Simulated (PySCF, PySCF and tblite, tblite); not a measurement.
**C₄H₉NS: a path driven as ring inversion, and NMR exchange**

Aim: the barrier and rate of ring inversion in C₄H₉NS (`C1CNCSC1`), and what it does to NMR lines.

Computed with tblite 0.8.0 (tight binding) and PySCF 2.14.0 (DFT, with response routines of our own); each step states its level. Atoms count from 0 throughout.

## Step 1: The molecule as given

15 atoms, charge 0, multiplicity 1; geometry from: force field or distance geometry start.

Bonds of the start (Å): C0–C1 1.52, C0–C5 1.52, C0–H6 1.10, C0–H7 1.10, C1–H8 1.10, C1–H9 1.08, C1–N2 1.48, C3–H11 1.10, C3–H12 1.08, C3–S4 1.81, C5–H13 1.10, C5–H14 1.10, N2–C3 1.46, N2–H10 1.02, S4–C5 1.82.

## Step 2: GFN2-xTB relaxation, start minimum

Job settings and geometry (Å):

```
{"job": {"xc": "GFN2-xTB", "basis": "xTB", "kind": "relax"}, "charge": 0, "multiplicity": 1}
C     -1.229700    -0.320000     0.004200
C     -0.044800    -1.149800    -0.448000
N      1.164300    -0.908100     0.368100
C      1.638800     0.464900     0.199300
S      0.475500     1.640100     0.923000
C     -0.977300     1.179000    -0.075400
H     -2.096400    -0.556600    -0.636000
H     -1.519800    -0.588200     1.032500
H     -0.293700    -2.218500    -0.344400
H      0.171000    -0.984200    -1.495800
H      0.931400    -1.038000     1.350100
H      2.585800     0.555900     0.743300
H      1.834300     0.700000    -0.832000
H     -0.801200     1.488800    -1.112600
H     -1.842600     1.742700     0.301900
```

Launch:

```bash
$ OMP_NUM_THREADS=1 python ens_run.py task.json out
```

This one command runs the whole study; its stages follow in the order run.

The log of the run:

```text
step      E/eV     max force
  0    -525.65561    1.572
  1    -525.72230    0.561
  2    -525.73944    0.312
  3    -525.75013    0.236
  4    -525.75651    0.295
  5    -525.76213    0.243
  6    -525.76657    0.199
  7    -525.76967    0.157
  8    -525.77184    0.141
  9    -525.77397    0.144
 10    -525.77588    0.122
 11    -525.77752    0.103
 12    -525.77896    0.096
 13    -525.78036    0.103
 14    -525.78168    0.108
 15    -525.78269    0.068
 16    -525.78330    0.054
 17    -525.78379    0.056
 18    -525.78441    0.077
 19    -525.78522    0.099
 20    -525.78601    0.084
 21    -525.78655    0.058
 22    -525.78691    0.054
 23    -525.78726    0.044
 24    -525.78768    0.058
 25    -525.78812    0.055
 26    -525.78849    0.046
 27    -525.78877    0.039
 28    -525.78899    0.034
 29    -525.78913    0.026
 30    -525.78920    0.023
 31    -525.78924    0.021
 32    -525.78927    0.016
 33    -525.78931    0.012
 34    -525.78933    0.009
 35    -525.78934    0.007
 36    -525.78934    0.006
 37    -525.78935    0.005
 38    -525.78935    0.005
 39    -525.78935    0.006
 40    -525.78936    0.007
 41    -525.78936    0.007
 42    -525.78937    0.005
 43    -525.78937    0.004
 44    -525.78937    0.003
 45    -525.78937    0.004
 46    -525.78938    0.004
 47    -525.78938    0.004
 48    -525.78938    0.002
```

Gain 0.134 eV; displacement 0.08 Å root mean square.

## Step 3: Relaxed scan, ring torsion 4 driven

Job settings and geometry (Å):

```
{"job": {"xc": "GFN2-xTB", "basis": "xTB", "coordinate": [["t", [3, 4, 5, 0], 1.0]], "kind": "drive"}, "charge": 0, "multiplicity": 1}
C     -1.254197    -0.310695     0.029811
C     -0.056504    -1.148977    -0.435903
N      1.162103    -0.896769     0.310453
C      1.615396     0.442263     0.237949
S      0.423227     1.683759     0.940647
C     -0.975896     1.178018    -0.115563
H     -2.130097    -0.572892    -0.567529
H     -1.473097    -0.534514     1.077061
H     -0.287688    -2.212883    -0.347905
H      0.154529    -0.929330    -1.487750
H      1.058437    -1.192405     1.275908
H      2.534724     0.569469     0.806395
H      1.775911     0.723006    -0.804783
H     -0.724628     1.433441    -1.147070
H     -1.826633     1.776500     0.206366
```

The log of the run:

```text
point  coordinate     E/eV
  0     42.200     -525.74401
  1     28.600     -525.64606
  2     14.700     -525.53912
  3      0.600     -525.45586
  4    -13.600     -525.41446
  5    -28.000     -525.43364
  6    -41.400     -525.60523
  7    -54.800     -525.57933
```

The highest point is number 4, 7.6 kcal/mol above the first.

## Step 4: Relaxed scan, ring torsion 2 driven

Job settings and geometry (Å):

```
{"job": {"xc": "GFN2-xTB", "basis": "xTB", "coordinate": [["t", [1, 2, 3, 4], 1.0]], "kind": "drive"}, "charge": 0, "multiplicity": 1}
C     -1.085606    -0.217978    -0.576142
C     -0.055173    -1.256140    -0.089666
N      1.112000    -0.675392     0.556848
C      1.607970     0.486695    -0.069684
S      0.464024     1.966949     0.084858
C     -1.083036     1.016065     0.310997
H     -0.858225     0.091212    -1.598354
H     -2.080397    -0.666932    -0.575994
H     -0.516152    -1.942517     0.622770
H      0.299601    -1.843798    -0.943460
H      0.952538    -0.513336     1.544739
H      2.544776     0.805218     0.384629
H      1.751634     0.305942    -1.135430
H     -1.886473     1.700694     0.045759
H     -1.178376     0.751599     1.366286
```

The log of the run:

```text
point  coordinate     E/eV
  0     56.500     -525.56359
  1     43.900     -525.45779
  2     30.900     -525.32603
  3     17.600     -525.20143
  4      4.200     -525.37401
  5     -9.500     -525.36288
  6    -22.800     -525.36724
  7    -36.000     -525.38755
  8    -48.900     -525.40422
  9    -62.000     -525.41078
```

The highest point is number 3, 8.4 kcal/mol above the first.

## Step 5: Relaxed scan, ring torsion 5 driven

Job settings and geometry (Å):

```
{"job": {"xc": "GFN2-xTB", "basis": "xTB", "coordinate": [["t", [4, 5, 0, 1], 1.0]], "kind": "drive"}, "charge": 0, "multiplicity": 1}
C     -1.189724    -0.384480     0.108136
C      0.061160    -1.178636    -0.295926
N      1.188561    -0.279072    -0.461562
C      1.376040     0.618984     0.631564
S      0.145167     1.983815     0.481609
C     -1.118055     1.033309    -0.430611
H     -2.079332    -0.884350    -0.279259
H     -1.279614    -0.342114     1.195820
H      0.253789    -1.963279     0.456782
H     -0.100187    -1.666039    -1.261550
H      2.035150    -0.780726    -0.696546
H      1.238199     0.161574     1.623507
H      2.355277     1.092507     0.582861
H     -0.848212     1.039929    -1.486168
H     -2.053636     1.569706    -0.284104
```

The log of the run:

```text
point  coordinate     E/eV
  0    -58.700     -525.41131
  1    -45.500     -525.31278
  2    -32.100     -525.20695
  3    -18.300     -525.33899
  4     -3.800     -525.41804
  5      9.500     -525.46692
  6     22.700     -525.50445
  7     35.900     -525.52251
  8     49.200     -525.52089
  9     63.000     -525.59444
```

The highest point is number 2, 4.7 kcal/mol above the first.

## Step 6: Relaxed scan, ring torsion 2 driven

Job settings and geometry (Å):

```
{"job": {"xc": "GFN2-xTB", "basis": "xTB", "coordinate": [["t", [1, 2, 3, 4], 1.0]], "kind": "drive"}, "charge": 0, "multiplicity": 1}
C     -1.085462    -0.193534    -0.591620
C     -0.072689    -1.252199    -0.112582
N      1.098773    -0.696581     0.548076
C      1.614377     0.467072    -0.059183
S      0.489581     1.960635     0.108316
C     -1.071716     1.028227     0.312161
H     -0.847253     0.126096    -1.608133
H     -2.086432    -0.628328    -0.603658
H     -0.547697    -1.940764     0.588350
H      0.278749    -1.833985    -0.971672
H      0.936529    -0.546504     1.537344
H      2.552262     0.766735     0.405593
H      1.762433     0.299131    -1.126369
H     -1.864195     1.727115     0.051141
H     -1.177196     0.750860     1.363187
```

The log of the run:

```text
point  coordinate     E/eV
  0     56.500     -525.56321
  1     43.900     -525.45728
  2     30.900     -525.32555
  3     17.500     -525.20113
  4      4.200     -525.37403
  5     -9.500     -525.36290
  6    -22.800     -525.36725
  7    -36.000     -525.38757
  8    -48.900     -525.40422
  9    -62.000     -525.41078
```

The highest point is number 3, 8.3 kcal/mol above the first.

## Step 7: Nudged elastic band, leg 1

Job settings and geometry (Å):

```
{"job": {"xc": "GFN2-xTB", "basis": "xTB", "kind": "neb"}, "charge": 0, "multiplicity": 1}
C     -1.254197    -0.310695     0.029811
C     -0.056504    -1.148977    -0.435903
N      1.162103    -0.896769     0.310453
C      1.615396     0.442263     0.237949
S      0.423227     1.683759     0.940647
C     -0.975896     1.178018    -0.115563
H     -2.130097    -0.572892    -0.567529
H     -1.473097    -0.534514     1.077061
H     -0.287688    -2.212883    -0.347905
H      0.154529    -0.929330    -1.487750
H      1.058437    -1.192405     1.275908
H      2.534724     0.569469     0.806395
H      1.775911     0.723006    -0.804783
H     -0.724628     1.433441    -1.147070
H     -1.826633     1.776500     0.206366
```

The log of the run:

```text
image   E - E0 / eV
  0       0.0000
  1       0.1404
  2       0.3595
  3       0.3424
  4       0.2389
  5       0.2129
  6       0.1818
```

The highest point is number 2, 8.3 kcal/mol above the first.

## Step 8: Saddle search, leg 1

Job settings and geometry (Å):

```
{"job": {"xc": "GFN2-xTB", "basis": "xTB", "kind": "saddle"}, "charge": 0, "multiplicity": 1}
C     -1.260737    -0.339384    -0.077924
C     -0.003260    -1.124472    -0.456594
N      1.087155    -0.859026     0.463055
C      1.746184     0.358215     0.204103
S      0.638024     1.867512     0.039510
C     -1.074325     1.180104    -0.029092
H     -2.055018    -0.566392    -0.789773
H     -1.585738    -0.695078     0.904376
H     -0.221724    -2.195359    -0.431997
H      0.332430    -0.858255    -1.461821
H      0.750518    -0.909499     1.420103
H      2.435252     0.610261     1.008920
H      2.287979     0.291955    -0.741373
H     -1.514529     1.651652    -0.907394
H     -1.562208     1.587765     0.855902
```

The log of the run:

```text
step      E/eV     max force
  0    -525.42991   0.0678
  1    -525.41692   0.1068
  2    -525.41554   0.0961
  3    -525.41595   0.0213
  4    -525.41599   0.0062
  5    -525.41600   0.0030
lowest wavenumbers (cm-1): -161.1 113.5 331.6 350.1 425.9 549.0
```

Point group C1; 1 imaginary mode, 161i cm⁻¹, carried by C5, S4, H14, H13. Steps downhill from it reached both ends.

## Step 9: Nudged elastic band, leg 2

Job settings and geometry (Å):

```
{"job": {"xc": "GFN2-xTB", "basis": "xTB", "kind": "neb"}, "charge": 0, "multiplicity": 1}
C     -1.085174    -0.218394    -0.576006
C     -0.052112    -1.254669    -0.091056
N      1.114181    -0.672358     0.555710
C      1.607597     0.491212    -0.070163
S      0.460852     1.968856     0.087026
C     -1.084769     1.014996     0.311969
H     -0.858818     0.091797    -1.598119
H     -2.079186    -0.669171    -0.575499
H     -0.511044    -1.942863     0.620805
H      0.303361    -1.840517    -0.945770
H      0.954319    -0.510778     1.543665
H      2.544302     0.810888     0.383634
H      1.750338     0.311642    -1.136237
H     -1.889099     1.698484     0.046413
H     -1.180332     0.749552     1.367046
```

The log of the run:

```text
image   E - E0 / eV
  0       0.0000
  1       0.0138
  2       0.0372
  3       0.0767
  4       0.0860
  5       0.0969
  6       0.0844
```

The highest point is number 5, 2.2 kcal/mol above the first.

## Step 10: Saddle search, leg 2

Job settings and geometry (Å):

```
{"job": {"xc": "GFN2-xTB", "basis": "xTB", "kind": "saddle"}, "charge": 0, "multiplicity": 1}
C     -1.028274    -0.289037    -0.574311
C     -0.065345    -1.234532     0.138836
N      1.315461    -0.786503    -0.022698
C      1.484298     0.628052     0.033161
S      0.291225     1.455886     1.173550
C     -1.178691     1.045210     0.161923
H     -0.665079    -0.128085    -1.590476
H     -2.007922    -0.765380    -0.641531
H     -0.352078    -1.289652     1.200825
H     -0.135369    -2.238777    -0.288226
H      1.900014    -1.256254     0.659528
H      2.484188     0.894460     0.369653
H      1.302559     1.077151    -0.945943
H     -1.334591     1.866644    -0.539191
H     -2.010397     1.020818     0.864900
```

The log of the run:

```text
step      E/eV     max force
  0    -525.51068   0.0266
  1    -525.50538   0.0382
  2    -525.49904   0.0565
  3    -525.49207   0.0536
  4    -525.48441   0.0561
  5    -525.47631   0.0656
  6    -525.46792   0.0415
  7    -525.45909   0.0545
  8    -525.45024   0.0472
  9    -525.44130   0.0576
 10    -525.43246   0.1040
 11    -525.43797   0.0360
 12    -525.42811   0.0456
 13    -525.41852   0.0524
 14    -525.40939   0.0481
 15    -525.39721   0.0700
 16    -525.38693   0.0571
 17    -525.37479   0.1071
 18    -525.38224   0.0240
 19    -525.37611   0.0447
 20    -525.37099   0.0384
 21    -525.36566   0.0561
 22    -525.36211   0.0935
 23    -525.36112   0.0860
 24    -525.36177   0.0369
 25    -525.36168   0.0270
 26    -525.36174   0.0128
 27    -525.36175   0.0014
lowest wavenumbers (cm-1): -108.8 191.1 266.9 358.4 411.4 531.5
```

Point group C1; 1 imaginary mode, 109i cm⁻¹, carried by N2, C3, H12, H11. It was not shown to link both ends.

## Step 11: Saddle search, leg 2

Job settings and geometry (Å):

```
{"job": {"xc": "GFN2-xTB", "basis": "xTB", "kind": "saddle"}, "charge": 0, "multiplicity": 1}
C     -1.171475    -0.211748    -0.570563
C     -0.155535    -1.257182    -0.105287
N      1.181462    -0.773270     0.260560
C      1.642692     0.565391     0.045019
S      0.421965     1.934967    -0.279108
C     -1.075980     1.056395     0.256133
H     -0.992008     0.049685    -1.615471
H     -2.170129    -0.647317    -0.494425
H     -0.569818    -1.787176     0.756653
H     -0.027795    -1.995919    -0.909216
H      1.327703    -1.000109     1.236967
H      2.249586     0.892310     0.889256
H      2.260631     0.589431    -0.861476
H     -1.907130     1.731687     0.064048
H     -1.014168     0.852854     1.326908
```

The log of the run:

```text
step      E/eV     max force
  0    -525.20113   0.7845
  1    -525.26729   0.2789
  2    -525.33033   0.2326
  3    -525.37265   0.3056
  4    -525.39894   0.2615
  5    -525.40834   0.3229
  6    -525.46697   0.1939
  7    -525.51203   0.2495
  8    -525.54106   0.2477
  9    -525.56450   0.3503
 10    -525.55986   0.7887
 11    -525.57175   0.0339
 12    -525.57293   0.0273
 13    -525.57230   0.0331
 14    -525.57099   0.0572
 15    -525.57058   0.0318
 16    -525.56975   0.0187
 17    -525.56855   0.0347
 18    -525.56702   0.0361
 19    -525.56495   0.0389
 20    -525.56220   0.0411
 21    -525.55872   0.0282
 22    -525.55419   0.0462
 23    -525.54872   0.0493
 24    -525.54219   0.0546
 25    -525.53462   0.0561
 26    -525.52617   0.0473
 27    -525.51660   0.0634
 28    -525.50635   0.0612
 29    -525.49543   0.0665
 30    -525.48408   0.0718
 31    -525.47245   0.0556
 32    -525.46053   0.0667
 33    -525.44868   0.0672
 34    -525.43709   0.0847
 35    -525.42586   0.0687
 36    -525.40947   0.1177
 37    -525.39447   0.2074
 38    -525.40623   0.0685
 39    -525.40243   0.0739
 40    -525.40069   0.0725
 41    -525.40176   0.0758
 42    -525.40443   0.1288
 43    -525.41172   0.1161
 44    -525.41433   0.1064
 45    -525.41441   0.1467
 46    -525.41599   0.0032
lowest wavenumbers (cm-1): -161.3 113.3 332.0 350.0 426.5 549.4
```

Point group C1; 1 imaginary mode, 161i cm⁻¹, carried by C5, S4, H14, H13. It was not shown to link both ends.

## Step 12: Nudged elastic band, leg 3

Job settings and geometry (Å):

```
{"job": {"xc": "GFN2-xTB", "basis": "xTB", "kind": "neb"}, "charge": 0, "multiplicity": 1}
C     -1.010761    -0.186948    -0.618770
C     -0.139489    -1.228511     0.077817
N      1.274640    -0.856334     0.038369
C      1.534691     0.538385    -0.023925
S      0.420050     1.549617     1.054747
C     -1.143641     1.083581     0.214074
H     -0.589653     0.033442    -1.600522
H     -2.008976    -0.601672    -0.772697
H     -0.496689    -1.339626     1.112738
H     -0.236533    -2.197821    -0.421643
H      1.758955    -1.287293     0.817004
H      2.549654     0.759586     0.299460
H      1.391014     0.915474    -1.037704
H     -1.455993     1.927987    -0.401425
H     -1.866997     0.945407     1.017845
```

The log of the run:

```text
image   E - E0 / eV
  0       0.0000
  1       0.0612
  2       0.1540
  3       0.1494
  4       0.1164
  5       0.1021
  6       0.0666
```

The highest point is number 2, 3.6 kcal/mol above the first.

## Step 13: Saddle search, leg 3

Job settings and geometry (Å):

```
{"job": {"xc": "GFN2-xTB", "basis": "xTB", "kind": "saddle"}, "charge": 0, "multiplicity": 1}
C     -1.235544    -0.352366    -0.420560
C     -0.075347    -1.220750     0.069537
N      1.203990    -0.651915    -0.323375
C      1.518023     0.632020     0.269697
S      0.172015     1.305439     1.300404
C     -1.089005     1.113110     0.004460
H     -1.280482    -0.403423    -1.509258
H     -2.159758    -0.769743    -0.018375
H     -0.155293    -1.341156     1.162832
H     -0.148228    -2.209705    -0.387777
H      1.940193    -1.318773    -0.123258
H      2.398468     0.597466     0.917557
H      1.693195     1.366545    -0.524784
H     -0.768187     1.738071    -0.829738
H     -2.014041     1.515181     0.412638
```

The log of the run:

```text
step      E/eV     max force
  0    -525.36918   0.0285
  1    -525.36368   0.0666
  2    -525.36741   0.0265
  3    -525.36436   0.0254
  4    -525.36167   0.0976
  5    -525.36319   0.0237
  6    -525.36216   0.0173
  7    -525.36168   0.0368
  8    -525.36175   0.0022
lowest wavenumbers (cm-1): -107.9 191.7 266.6 358.3 411.3 531.7
```

Point group C1; 1 imaginary mode, 108i cm⁻¹, carried by N2, C3, H12, H11. Steps downhill from it reached both ends.

## Step 14: Shieldings, start: PBE0/pcSseg-1

Job settings and geometry (Å):

```
{"job": {"kind": "nmr", "xc": "PBE0", "basis": "pcSseg-1", "pop": false}, "charge": 0, "multiplicity": 1}
C     -1.254197    -0.310695     0.029811
C     -0.056504    -1.148977    -0.435903
N      1.162103    -0.896769     0.310453
C      1.615396     0.442263     0.237949
S      0.423227     1.683759     0.940647
C     -0.975896     1.178018    -0.115563
H     -2.130097    -0.572892    -0.567529
H     -1.473097    -0.534514     1.077061
H     -0.287688    -2.212883    -0.347905
H      0.154529    -0.929330    -1.487750
H      1.058437    -1.192405     1.275908
H      2.534724     0.569469     0.806395
H      1.775911     0.723006    -0.804783
H     -0.724628     1.433441    -1.147070
H     -1.826633     1.776500     0.206366
```

The log of the run:

```text
coarse grid: 12616 points
cycle   1  E = -610.2785482672  dE =  6.878e-01  |g| = 3.159e-01  |ddm| = 3.427e+00
cycle   2  E = -610.2847680149  dE = -6.220e-03  |g| = 3.041e-01  |ddm| = 6.838e-01
cycle   3  E = -610.3058697969  dE = -2.110e-02  |g| = 5.799e-02  |ddm| = 3.045e-01
cycle   4  E = -610.3065389650  dE = -6.692e-04  |g| = 1.983e-02  |ddm| = 8.396e-02
cycle   5  E = -610.3066252910  dE = -8.633e-05  |g| = 6.009e-03  |ddm| = 3.007e-02
cycle   6  E = -610.3066329559  dE = -7.665e-06  |g| = 1.430e-03  |ddm| = 6.826e-03
final grid: 115920 points
cycle   7  E = -610.3440941622  dE = -3.532e-05  |g| = 9.082e-03  |ddm| = 2.788e-02
cycle   8  E = -610.3440770799  dE =  1.708e-05  |g| = 1.223e-02  |ddm| = 1.945e-02
cycle   9  E = -610.3441146126  dE = -3.753e-05  |g| = 8.212e-04  |ddm| = 1.246e-02
cycle  10  E = -610.3441147687  dE = -1.561e-07  |g| = 2.512e-04  |ddm| = 1.129e-03
cycle  11  E = -610.3441147813  dE = -1.256e-08  |g| = 6.344e-05  |ddm| = 2.273e-04
cycle  12  E = -610.3441147821  dE = -8.633e-10  |g| = 1.818e-05  |ddm| = 7.935e-05
converged SCF energy = -610.3441147821

GIAO shielding tensors (ppm)
atom      isotropic    diamagn.    paramagn.     s11        s22        s33       span
  0 C      155.382     248.082     -92.700    139.596    147.624    178.925     39.329
  1 C      134.938     244.485    -109.548    120.823    131.965    152.024     31.201
  2 N      200.426     320.966    -120.541    153.710    187.554    260.013    106.304
  3 C      127.620     246.336    -118.716    101.748    133.420    147.694     45.947
  4 S      478.702    1055.398    -576.696    282.126    543.248    610.731    328.605
  5 C      150.866     248.437     -97.570    145.851    149.050    157.698     11.847
  6 H       30.254      29.989       0.264     26.284     27.692     36.785     10.501
  7 H       30.253      30.510      -0.257     27.410     28.319     35.030      7.619
  8 H       28.477      29.266      -0.789     23.334     27.454     34.643     11.309
  9 H       29.003      30.130      -1.127     24.832     28.234     33.943      9.111
 10 H       31.383      32.691      -1.308     24.857     30.694     38.599     13.742
 11 H       27.647      28.706      -1.059     22.064     26.663     34.214     12.149
 12 H       27.347      29.325      -1.979     21.324     27.906     32.810     11.487
 13 H       28.678      30.193      -1.516     24.244     27.759     34.030      9.786
 14 H       28.989      29.488      -0.500     23.631     26.842     36.494     12.863
```

It took 11 s on 1 thread of Intel Xeon 6975P-C, shared host; peak memory 0.82 GiB.

In short: HOMO -6.11 eV, LUMO 1.13 eV; dipole 1.71 D.

[end of part 1 of 2]
